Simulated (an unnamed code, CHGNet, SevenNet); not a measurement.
# Se (R-3, No. 148): properties by level of theory

```
level (code)            equilibrium lattice constant a (Å)  lattice parameter c (Å)
----------------------  ----------------------------------  -----------------------
CHGNet-r²SCAN (CHGNet)                              12.046                    4.763
SevenNet-0 (SevenNet)                               12.126                        …
LDA (unnamed code)                                        10.600                    4.376
PBE (unnamed code)                                             …                    5.616
PBEsol (unnamed code)                                          …                        …
PBE-D4 (unnamed code)                                          …                    4.400
```

**Question.** What belongs in the gaps?

**Answer.** 
- SevenNet-0 (SevenNet), lattice parameter c (Å): 4.945
- PBE (unnamed code), equilibrium lattice constant a (Å): 11.048
- PBEsol (unnamed code), equilibrium lattice constant a (Å): 10.701
- PBEsol (unnamed code), lattice parameter c (Å): 4.574
- PBE-D4 (unnamed code), equilibrium lattice constant a (Å): 10.865

Caveats: the cell comes from a level without a dispersion term, which matters for the spacing of layers, chains or molecules (LDA, PBE, PBEsol); the cell moved over 20 % in volume from its start (CHGNet-r²SCAN, SevenNet-0). The unnamed code's density-functional and Hartree–Fock values are scalar-relativistic unless marked +SOC, with PAW data made under PBE.

Computed values are for the static lattice.
